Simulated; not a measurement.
**CCl2 (SMILES Cl[C]Cl): energies and forces away from the minimum**

The task here is to estimate one member of a computed series from the others.

Method: single points with forces in def2-TZVPP; program: unnamed code, Gaussian basis.

Levels: PBE-D4, r2SCAN-D4, PBE0-D4, wB97M-V, Hartree-Fock, MP2, CCSD, CCSD(T). Each coordinate is moved by a Gaussian draw of the width named (0.7 of it for atoms other than hydrogen): 0.09, 0.12, 0.02, 0.09 Å.

Cores are frozen in the correlated methods.

6 further runs of the same task are left out: 6 set aside as unsound or not needed.

## The starting structure

SMILES `Cl[C]Cl`, 3 atoms, charge 0, spin multiplicity 1.

Atoms are counted from 1 here; the program's logs count them from 0.

Bond lengths: Cl1–C2 1.653 Å, C2–Cl3 1.653 Å. Angles: Cl1–C2–Cl3 128.3°.

As a file:

```mol
CCl2
  3D, bonds by distance, orders not assigned

  3  2  0  0  0  0  0  0  0  0999 V2000
    1.2806   -0.4498    0.6555 Cl  0  0
   -0.1692   -0.4276   -0.1387 C   0  0
   -1.1114    0.8774   -0.5168 Cl  0  0
  1  2  8  0
  2  3  8  0
M  END
```

The first run:

relax/in.yaml

```yaml
crystal:
  periodic: [false, false, false]
  atoms:
    - {symbol: Cl, position_ang: [1.280630, -0.449790, 0.655520]}
    - {symbol: C, position_ang: [-0.169230, -0.427570, -0.138700]}
    - {symbol: Cl, position_ang: [-1.111400, 0.877360, -0.516820]}
basis:
  gaussian: {orbitals: def2-TZVP}
hamiltonian: {xc: pbe0, dispersion: d4}
relax: {f_tol: 0.005, max_steps: 200}
```

The command line of these runs was not kept.

Among the steps run: Relaxation at PBE0-D4; The minimum at every level; Structure 1, width 0.09 Å; Structure 2, width 0.12 Å; Structure 3, width 0.02 Å; Structure 4, width 0.09 Å.

One of the session's tables, all rows but one given; the rest of the session is left out.

| method | RMS force component (eV/Å) | angle to CCSD(T) forces (°) | dipole (D) |
| --- | --- | --- | --- |
| PBE-D4 | ? | ? | ? |
| r2SCAN-D4 | 0.454 | 4.2 | 1.25 |
| PBE0-D4 | 0.523 | 20.3 | 1.24 |
| wB97M-V | 0.522 | 18.6 | 1.24 |
| CCSD(T) | 0.489 | reference | 1.21 |

Q: Estimate the row for PBE-D4 from the others.

As computed: RMS force component (eV/Å): 0.475; angle to CCSD(T) forces (°): 18.0; dipole (D): 1.30. In the column «RMS force component (eV/Å)» it lies between r2SCAN-D4 (0.454) and CCSD(T) (0.489).

Cost: 57 timed runs behind this (inputs of 3 atoms) took 0.79 to 32 s of wall time each (median 2.1 s), on 2 threads (processor not recorded). Of these: PBE-D4/def2-TZVPP (11 runs), 0.79 to 1.1 s each; PBE0-D4/def2-TZVPP (11 runs), 1 to 2.1 s each; r2SCAN-D4/def2-TZVPP (11 runs), 1.2 to 2.7 s each; wB97M-V/def2-TZVPP (11 runs), 2.3 to 4.5 s each; PBE0-D4/def2-TZVP relaxation, 7.5 s; CCSD(T)/def2-TZVPP (11 runs), 3.2 to 32 s each. Each time covers all that its run computed. The program was a development build.
